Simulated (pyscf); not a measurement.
`[CH2]=[CH][F]` + `[Cl-]` → `[F-]` + `[CH2]=[CH][Cl]`, a substitution at C (singlet surface; C–F broken, C–Cl formed). Structures and frequencies: ωB97X-D3(BJ)/def2-SVPD in PySCF. MP2 and CC: frozen core, UHF for open shells. ΔMP2 is the change of the MP2 total energy from the triple- to the quadruple-zeta basis. Energies in kcal/mol from the separated reactants.

Small-basis levels: PySCF, no dispersion term, spherical d functions. 

Problem. In single points HF/STO-3G puts the saddle at 65.4 kcal/mol and the reaction energy at +202.1 kcal/mol. Should these be trusted to within a few kcal/mol? Compare with CCSD(T)/def2-TZVPPD + ΔMP2(QZVPPD).

Solution. CCSD(T)/def2-TZVPPD + ΔMP2(QZVPPD) gives ΔE‡ = 34.8 kcal/mol and ΔE = +34.9 kcal/mol. HF/STO-3G lies 30.6 kcal/mol over it in the barrier and 167.2 kcal/mol over it in the reaction energy, so on this step it does not hold to within 3.0 kcal/mol. CCSD(T)/def2-TZVPPD + ΔMP2(QZVPPD) has limits of its own. On the reactant side the descent ends in a bound adduct, 9.6 kcal/mol under the separated species and 44.2 kcal/mol under the saddle at ωB97X-D3(BJ)/def2-TZVPD. On the product side the descent ends in a bound adduct, 19.3 kcal/mol under the separated species and 20.0 kcal/mol under the saddle at ωB97X-D3(BJ)/def2-TZVPD. This is the saddle that the search found; another between the same sides may lie lower. The F–C–Cl angle at the attacked C is 95°: the chloride comes in over the plane of the double bond, not from behind the C–F bond, which is a usual route at a vinylic carbon. The CCSD(T) − MP2 part came from the unnamed code, without density fitting, on the same reference.
